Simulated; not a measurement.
A run for the program: R-CCSD(T)/aug-cc-pV(T+d)Z on PH3 (SMILES P). Files ending in .json are basis or fitting sets from the Basis Set Exchange.

Input:
```yaml
crystal:
  periodic: [false, false, false]
  atoms:
    - {symbol: P, position_ang: [0.18285659, -0.21928081, 3.73000697]}
    - {symbol: H, position_ang: [-0.80319020, -0.83555997, 2.91737809]}
    - {symbol: H, position_ang: [-0.02267637, 1.05992488, 3.15221420]}
    - {symbol: H, position_ang: [1.23785637, -0.54326857, 2.83877250]}
basis:
  gaussian:
    orbitals: aug-cc-pV_T+d_Z.json
magnetization: {spin_polarized: false}
correlation: {method: ccsd_t, electrons: outside_noble_gas}
scf: {lower_state_search: off}
```

Output:

```
Functional definition: HF
[...]
these checks for a lower state are left out or cut short: stability, starts, cluster_reference, orbital_swaps, neighbouring_geometries, increment
integrals: 0.20 GiB planned
685 factors; integrals over basis functions are off by at most 8.8e-4 eV
mean field: 0.20 GiB planned
mean field evaluation 1: about -9319.0159 eV, gradient 9.8e0 eV
mean field evaluation 2: about -9319.0160 eV, gradient 9.8e0 eV
mean field evaluation 4: about -9319.6277 eV, gradient 1.1e0 eV
mean field evaluation 8: about -9319.6368 eV, gradient 4.5e-4 eV
mean field -9319.63677635 eV, -342.4903344542 hartree, gradient 1.3e-6 eV, S^2 0.000000; 0 other end points of the search recorded, 0 dependent functions left out
5 core orbitals not correlated
reference -9319.63677635 eV, -342.4903344542 hartree; 4, 4 occupied and 115, 115 virtual orbitals, 685 factors
second order -4.71775878 eV of doubles, -0.00000000 eV of singles
coupled cluster: 0.49 GiB planned
cycle   1  -5.26666116 eV  change   -5.5e-1 eV  update   5.8e-2
cycle   2  -5.47344978 eV  change   -2.1e-1 eV  update   2.0e-2
cycle   3  -5.48582351 eV  change   -1.2e-2 eV  update   5.7e-3
cycle   4  -5.48377513 eV  change    2.0e-3 eV  update   1.9e-3
cycle   5  -5.48319883 eV  change    5.8e-4 eV  update   5.1e-4
cycle   6  -5.48318736 eV  change    1.1e-5 eV  update   1.5e-4
cycle   7  -5.48320668 eV  change   -1.9e-5 eV  update   4.9e-5
cycle   8  -5.48320887 eV  change   -2.2e-6 eV  update   1.5e-5
cycle   9  -5.48320649 eV  change    2.4e-6 eV  update   4.5e-6
perturbative correction -0.19512043 eV, -0.0071705437 hartree
Total energy: -9325.31510327 eV, -342.6990091196 hartree
Checks for a lower state left out: stability, starts, cluster_reference, orbital_swaps, neighbouring_geometries, increment
```

Self-consistency was reached.

Cost: roughly 3 core-seconds.
